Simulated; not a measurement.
Molecular dynamics of H$_{4}$N, charge +1

input.yaml

```yaml
crystal:
  periodic: [false, false, false]
  atoms:
    - { symbol: "N", position_ang: [0.791208, -0.803518, 0.522439] }
    - { symbol: H, position_ang: [1.29513, -1.160586, 1.315149] }
    - { symbol: H, position_ang: [-0.244303, -0.812891, 0.936326] }
    - { symbol: H, position_ang: [0.95358, -1.400927, -0.351646] }
    - { symbol: H, position_ang: [1.038427, 0.213178, 0.266517] }
total_charge: 1
basis:
  gaussian: { orbitals: "6-31G" }
hamiltonian:
  xc: b3lyp
  dispersion: d4
md:
  timestep: 1.0
  n_steps: 266
  ensemble: nvt_langevin
  temperature: 500.0
  initial_velocities: maxwell_boltzmann
  seed: 199744
  friction: 0.001
```

Launched with:

```bash
$ dft run input.yaml --threads 1 --pin off --max-ram 2048MiB --backend cpu --events-out ev --progress --plain --runs-dir out
```

It goes on from the last frame of an earlier run, with new velocities.

Output, in part (step lines, the closing report, with atoms numbered from 0; the dipole of an ion depends on the origin):

```
md step     0: t =     0.00 fs  T =   400.0 K  F+E_penalty+E_count = -1547.63978834 eV  E_kin = 0.258520 eV  (18 SCF iters)
[... lines left out ...]
Total energy: -1547.72808337 eV, -56.8779579761 hartree
Atom 0 at     1.266555    -1.125538     0.162140 Å, force    -1.583737     1.522558     2.388258 eV/Å
Atom 1 at     1.870763    -1.866091    -0.073233 Å, force     1.782829    -1.263276    -0.512377 eV/Å
Atom 2 at     1.404714    -0.876912     1.242528 Å, force    -0.702624    -0.677723    -2.699082 eV/Å
Atom 3 at     0.315886    -1.490452    -0.080208 Å, force     0.300903     0.577942     0.734750 eV/Å
Atom 4 at     1.435696    -0.279408    -0.402285 Å, force     0.202629    -0.159500     0.088450 eV/Å
Dipole moment:    -0.008743    -0.000770     0.013820 e Å
```

The steps, from the saved trajectory:

```tsv
time (fs)	T (K)	potential energy less start (eV)
0	400	0.000
8	444	-0.063
16	486	-0.061
24	560	-0.116
32	508	-0.081
40	507	-0.073
48	529	-0.127
56	432	-0.056
64	555	-0.143
72	442	-0.062
80	348	-0.012
88	516	-0.132
96	549	-0.149
104	393	-0.077
112	539	-0.187
120	343	-0.052
128	280	-0.012
136	464	-0.190
144	438	-0.173
152	374	-0.154
160	450	-0.204
168	309	-0.090
176	262	-0.037
184	393	-0.127
192	515	-0.211
200	403	-0.113
208	333	-0.091
216	404	-0.131
224	316	-0.100
232	297	-0.082
240	510	-0.230
248	273	-0.057
256	357	-0.101
264	515	-0.215
```

All steps were run. The mean temperature of the second half is 25 % below the set value. A run of 0.27 ps of so small a system gives no equilibrium averages. Limits of this set-up: no polarisation functions.

The same pairs are bonded in the first frame and the last. Pairs count as bonded within 1.25 times the sum of covalent radii (0.12 Å more for H–H).

Last frame:

```xyz
5
Properties=species:S:1:pos:R:3
N 1.267 -1.125 0.162
H 1.871 -1.866 -0.073
H 1.405 -0.877 1.242
H 0.316 -1.490 -0.080
H 1.436 -0.279 -0.402
```

Time of the run: 62 s on 1 thread of Arm Neoverse V2 (shared host), peak memory 0.069 GiB.
